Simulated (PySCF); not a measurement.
Gas-phase reaction: BF3.H2O + 3 B2O2 = 3 FO + 5 B + 2 HBO2

Energies from PySCF, thermal terms from the rigid-rotor harmonic-oscillator model, ideal gas at 1 bar. † marks an energy on the PBE0/def2-TZVP geometry and frequencies. MP2 freezes the core. Open shells (unrestricted): FO (multiplicity 2, electronic degeneracy 4), B (multiplicity 2, electronic degeneracy 6); the rest are closed-shell singlets. Spin-orbit splitting is ignored; it lowers the true energy and changes the entropy of FO, B. Adducts (BF3.H2O) have no counterpoise correction, and HF, PBE, BLYP, B3LYP and PBE0 lack dispersion. BF3.H2O: computed as isolated molecules; such fragments, hydroxides, amides, oligomers or adducts are transient or little studied in the gas. MP2 isn't extrapolated to the basis-set limit; its ΔH°(298 K) is 5193.6 kJ in def2-SVP and 5100.7 kJ in def2-TZVPP. The harmonic model lacks anharmonicity and excited electronic states, which grow with temperature; levels with a mode under 35 cm⁻¹ are left out. Internal rotation in BF3.H2O is treated as a harmonic vibration of one conformer, which makes the entropy rough.

```csv
level,"ΔE electronic, kJ","ΔH°(298 K), kJ","ΔS°(298 K), J/K","ΔG°(1200 K), kJ"
HF/def2-TZVP†,4227,4167,840,3156
MP2/def2-SVP†,5253,5194,840,4183
MP2/def2-TZVPP†,5160,5101,840,4090
PBE/def2-TZVP†,4911,4851,840,3840
LDA/def2-TZVP†,5324,5264,840,4253
```
ΔH° is lowest at HF/def2-TZVP† and highest at LDA/def2-TZVP†. No reference value is set beside these.
